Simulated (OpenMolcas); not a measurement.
# C5H6 (Cyclopropylacetylene): RGE2/ANO-S-VDZP

Aim: the vertical electron affinity of C5H6 (Cyclopropylacetylene) at RGE2/ANO-S-VDZP, from 2 runs. 

The results are computed with OpenMolcas 26.06.

### Step 1. Starting point

The species is C5H6 (11 atoms), meant as a singlet with charge 0. As SMILES, `C#CC1CC1`. The coordinates come from a GFN2-xTB relaxation.

Bond lengths: C1–C2 1.198 Å, C2–C3 1.428 Å, C3–C4 1.507 Å, C3–C5 1.507 Å, C4–C5 1.494 Å, C1–H6 1.048 Å, C3–H7 1.084 Å, C4–H8 1.080 Å, C4–H9 1.080 Å, C5–H10 1.080 Å, C5–H11 1.080 Å. Some angles: C1–C2–C3 179.8°, C2–C3–C4 119.2°, C2–C3–C5 119.2°, C4–C3–C5 59.5°, C3–C4–C5 60.3°, C3–C5–C4 60.3°, C2–C1–H6 179.9°, C2–C3–H7 113.7°, C4–C3–H7 117.5°, C5–C3–H7 117.5°.

### Step 2. A single-point energy at RGE2/ANO-S-VDZP

File struct.xyz:

```xyz
11

C     -0.876620     2.323460     0.191590
C     -0.252010     1.304720     0.275870
C      0.491980     0.089500     0.370560
C     -0.243570    -1.225240     0.354640
C      0.572210    -0.818370    -0.829130
H     -1.423990     3.214670     0.119190
H      1.370550     0.164420     1.001710
H      0.122740    -2.016780     0.990860
H     -1.319000    -1.196270     0.265030
H      1.506050    -1.326860    -1.016040
H      0.051650    -0.513250    -1.724270
```

File job.input:

```
&GATEWAY
 COORD
 struct.xyz
 BASIS
 ANO-S-VDZP
 GROUP
 NoSym

&SEWARD
 GRIDINPUT
 Grid=UltraFine
 End of Grid

&SCF
 KSDFT
 RGE2
 PRORBITALS
 1 1
```

Run with:

```
$ export MOLCAS_MEM=1860
$ pymolcas job.input > job.log
```

Output:

```text
--- Start Module: gateway ---
[...]
--- Stop Module: gateway /rc=_RC_ALL_IS_WELL_ ---
--- Start Module: seward ---
[...]
      Basis functions          100
--- Stop Module: seward /rc=_RC_ALL_IS_WELL_ ---
[...]
--- Start Module: scf ---
[...]
       Convergence after  16 Iterations
[...]
::    Total KS-DFT energy                            -193.1530545134
[...]
      Total spin, S                                     0.0000000000
[...]
      Total electronic charge=   36.000000
      Total            charge=   -0.000000
[...]
      Dipole Moment (debye):
      Origin of the operator (angstrom)=   -0.0513    0.2786    0.0605
                   X=  3.8162E-01               Y= -1.0473E+00               Z= -9.7606E-02           Total=  1.1189E+00
      Quadrupole Moment (debye*angstrom):
[...]
--- Stop Module: scf /rc=_RC_ALL_IS_WELL_ ---
[...]
```

Run time: 50 s. Hardware: 1 thread of Intel Xeon 6975P-C (Granite Rapids), shared host; peak memory 0.56 GiB.

### Step 3. The doublet anion

struct.xyz is that of step 2.

File job.input:

```
* C5H6 Kohn-Sham DFT

&gateway
 coord=struct.xyz
 basis=ANO-S-VDZP
 group=NoSym

&seward
 gridinput
 Grid=UltraFine
 End of Grid

&scf
 uhf
 charge=-1
 spin=2
 ksdft=RGE2
 prorbitals=1 1
```

Run with:

```
$ export MOLCAS_MEM=1860
$ pymolcas job.input > job.log
```

Output:

```text
--- Start Module: gateway ---
[...]
--- Stop Module: gateway /rc=_RC_ALL_IS_WELL_ ---
--- Start Module: seward ---
[...]
      Basis functions          100
--- Stop Module: seward /rc=_RC_ALL_IS_WELL_ ---
[...]
--- Start Module: scf ---
[...]
       Convergence after  23 Iterations
[...]
::    Total KS-DFT energy                            -193.0740038947
[...]
      Total spin, S                                     0.5002970564
[...]
      Total electronic charge=   37.000000
      Total            charge=   -1.000000
[...]
      Dipole Moment (debye):
      Origin of the operator (angstrom)=   -0.0513    0.2786    0.0605
                   X= -1.5660E+00               Y=  1.5412E+00               Z= -5.5176E-01           Total=  2.2654E+00
      Center of Charge (angstrom)
[...]
--- Stop Module: scf /rc=_RC_ALL_IS_WELL_ ---
[...]
```

Wall time 1.7 min (1 thread of Intel Xeon 6975P-C (Granite Rapids), shared host); peak memory 0.56 GiB.

### Step 4. Outcome

Level: RGE2/ANO-S-VDZP.

| quantity | value |
| --- | --- |
| singlet C5H6: total energy | -193.15305 Eh |
| singlet C5H6: dipole moment | 1.12 D |
| singlet C5H6: HOMO energy | -6.00 eV |
| singlet C5H6: LUMO energy | 0.01 eV |
| singlet C5H6: HOMO–LUMO gap | 6.01 eV |
| doublet anion: total energy | -193.07400 Eh |
| doublet anion: HOMO energy (highest over α and β) | 4.13 eV |
| doublet anion: LUMO energy (lowest over α and β) | 4.58 eV |
| doublet anion: ⟨S²⟩ | 0.751 |
| vertical electron affinity (to the doublet anion) | -2.151 eV |

In words: The anion lies 2.15 eV (208 kJ/mol) above the neutral: the electron isn't bound at this level, and such a value depends on the basis. Without diffuse functions anions come out too high. Mulliken charges (doublet anion) run from -0.47 on C1 to +0.17 on H6. The HOMO (doublet anion) lies at positive energy, 4.13 eV, as semi-local functionals often give for anions; only total energies tell whether the electron is bound.
